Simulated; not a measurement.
Born–Oppenheimer molecular dynamics of CH₆AlN (9 atoms, charge 0, multiplicity 1). It starts at the highest image of a converged band. Of that band: Neighbouring images differ by up to 1.8 eV, so the band resolves the path poorly. A vibrational analysis at the climbing image gives one clearly imaginary mode, 1299i cm⁻¹: a first-order saddle point.

Level of theory: UKS PBE-D4/def2-SVP.

- ensemble: NVE (velocity Verlet)
- time step: 0.5 fs
- steps asked: 200
- starting velocities drawn for: 300 K
- seed: 7329

First frame:

```xyz
9
Properties=species:S:1:pos:R:3
Al -0.857 0.670 -0.240
N 0.336 0.106 1.243
C 0.180 -0.446 -1.329
H 0.523 -0.611 0.218
H -2.297 1.228 0.174
H 1.099 0.667 1.648
H -0.053 -0.486 1.988
H -0.176 -0.973 -2.236
H 1.246 -0.155 -1.466
```

Task: What does the run give?

Result: All steps were run.

```yaml
steps_done: 200
time_covered: 100 fs
mean_temperature_over_the_second_half: 1531 K
spread_of_the_potential_energy_over_the_second_half: 29.4 meV per atom
mean_potential_energy_of_the_second_half_above_the_start: -123.8 meV per atom
```

The conserved energy stayed within 0.54 meV per atom of its start (net change 0.17 meV per atom), so the integration is sound. The system heated up, since it started high on the potential surface and ran downhill. A run of 0.1 ps of so small a system gives no equilibrium averages. The orbitals stay closed-shell, which can raise the energy where a bond breaks towards radicals; this wasn't checked here.

Task: What happens to the structure?

Result: The step under study would form N2–H4 and break Al1–N2, C3–H4. These pairs go: N2–H4 1.26 → 4.20 Å, Al1–N2 1.98 → 2.05 Å, C3–H4 1.59 → 1.20 Å. In the last frame they stand as before the step (other bonds may differ from the relaxed reactants and products). It ends as one piece, CH6AlN. Pairs count as bonded within 1.25 times the sum of covalent radii (0.12 Å more for H–H). Another seed would give other details.

Task: How do temperature and energy run in time?

Result: 
```tsv
time (fs)	T (K)	potential energy less start (eV)	conserved less start (meV/atom)
0.0	300	0.000	0.00
5.0	149	0.138	0.14
10.0	344	-0.039	0.15
15.0	1023	-0.654	0.09
20.0	1243	-0.851	0.21
25.0	1616	-1.191	-0.03
30.0	1951	-1.497	-0.27
35.0	1480	-1.066	0.22
40.0	1924	-1.470	-0.06
45.0	1883	-1.432	0.05
50.0	1631	-1.201	0.36
55.0	1720	-1.284	0.16
60.0	1467	-1.057	-0.05
65.0	1927	-1.472	0.01
70.0	1927	-1.472	-0.01
75.0	1810	-1.370	-0.45
80.0	1222	-0.833	0.14
85.0	1041	-0.669	0.22
90.0	1434	-1.027	-0.15
95.0	1208	-0.820	0.16
100.0	1316	-0.918	0.17
```

The run took 8.3 min on 2 threads of Arm Neoverse N1, on a shared host, peak memory 0.17 GiB.
